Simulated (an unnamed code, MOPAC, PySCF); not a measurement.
Quantity: vertical ionisation energy (energy after one electron is removed minus that of the parent at the parent's geometry), in eV, for 25 gas-phase cases. Each level is set beside frozen-core CCSD(T)/cc-pVTZ (unnamed code) at the same geometry; that level has limits of its own, so these are differences and not errors against nature. The cases were drawn at random from main-group species without core potentials whose T1 diagnostic is under 0.02 (0.04 for open shells) and whose DFT solution showed no instability where it was tested. HF, MP2 and DFT values come from PySCF or the unnamed code, semi-empirical ones (differences of heats of formation) from MOPAC.

```csv
case,reference level,PBE-D3(BJ)/def2-TZVP
`C=CN`,8.41,8.32
`C1O[SiH2]1`,10.11,10.02
`B`,13.29,12.91
`BB`,11.36,11.05
`BC(C)C`,10.87,10.21
`BCC=C`,9.69,9.37
`BB1CO1`,10.37,10.17
`BC(F)F`,11.98,11.18
`[H]/N=[SiH]\[SiH3]`,9.19,9.06
`C[SiH]=O`,10.25,10.09
`[SiH4]`,12.78,12.13
`BN(C)C`,9.70,9.48
`C=C=C`,10.22,10.02
`C/C=C\[SiH3]`,9.81,9.39
`CB(C)Br`,10.28,9.83
`[CH3][Ga]([CH3])[F]`,10.35,9.77
`BS`,10.92,11.02
`[SiH3][Al]([SiH3])[Br]`,9.19,8.69
`B[SiH2][SiH2][SiH3]`,9.50,9.15
`C#CC`,10.51,10.24
`BBC=O`,9.67,9.39
`CC(C)=O`,9.68,9.44
`BC=O`,10.00,9.85
`C/C=C/O` (C–C–O–H torsion 180°),8.79,8.50
`BC(=O)O`,10.71,10.54
```

**Question.** How far do PBE and the other levels lie from the reference level over this set, and where does PBE do worst and best?

**Answer.** 
| level | cases | mean signed difference | mean absolute difference | largest |
|---|---|---|---|---|
| B3LYP-D3(BJ)/def2-TZVP | 19 | -0.121 | 0.131 | -0.321 |
| M06-2X/def2-TZVP | 12 | -0.001 | 0.078 | +0.134 |
| PBE-D3(BJ)/def2-TZVP | 25 | -0.312 | 0.320 | -0.80 |
| frozen-core MP2/cc-pVTZ | 25 | +0.190 | 0.191 | +0.48 |
| B3LYP/6-31G* | 25 | -0.278 | 0.282 | -0.60 |
| PBE/6-31G* | 24 | -0.45 | 0.46 | -1.17 |
| SVWN5/6-31G* | 21 | -0.321 | 0.321 | -1.02 |
| minus the HOMO energy of AM1 | 25 | +0.093 | 0.411 | -1.42 |
| minus the HOMO energy of B3LYP-D3(BJ)/def2-TZVP | 19 | -2.73 | 2.73 | -3.54 |
| minus the HOMO energy of B3LYP/6-31G* | 25 | -2.96 | 2.96 | -3.71 |
| minus the HOMO energy of HF/3-21G | 25 | +0.50 | 0.52 | +1.26 |
| minus the HOMO energy of HF/6-31G* | 25 | +0.51 | 0.56 | +1.44 |
| minus the HOMO energy of HF/STO-3G | 25 | -1.69 | 1.69 | -3.37 |
| minus the HOMO energy of M06-2X/def2-TZVP | 12 | -1.26 | 1.26 | -2.03 |
| minus the HOMO energy of PBE-D3(BJ)/def2-TZVP | 25 | -3.76 | 3.76 | -4.80 |
| minus the HOMO energy of PM3 | 25 | +0.266 | 0.54 | +1.20 |
| minus the HOMO energy of PM6 | 25 | -0.124 | 0.47 | -1.57 |
| minus the HOMO energy of PM7 | 25 | +0.101 | 0.46 | -1.27 |
| minus the HOMO energy of SVWN5/6-31G* | 25 | -3.95 | 3.95 | -5.05 |
| HF/6-31G* | 24 | -1.06 | 1.08 | -1.80 |
| HF/cc-pVTZ | 25 | -1.14 | 1.14 | -1.83 |
PBE-D3(BJ)/def2-TZVP lies farthest off for `BC(F)F` (-0.80 eV); `BC(C)C` (-0.66 eV); `[SiH4]` (-0.65 eV). It lies closest for `C1O[SiH2]1` (-0.088 eV); `C=CN` (-0.091 eV); `BS` (+0.104 eV).
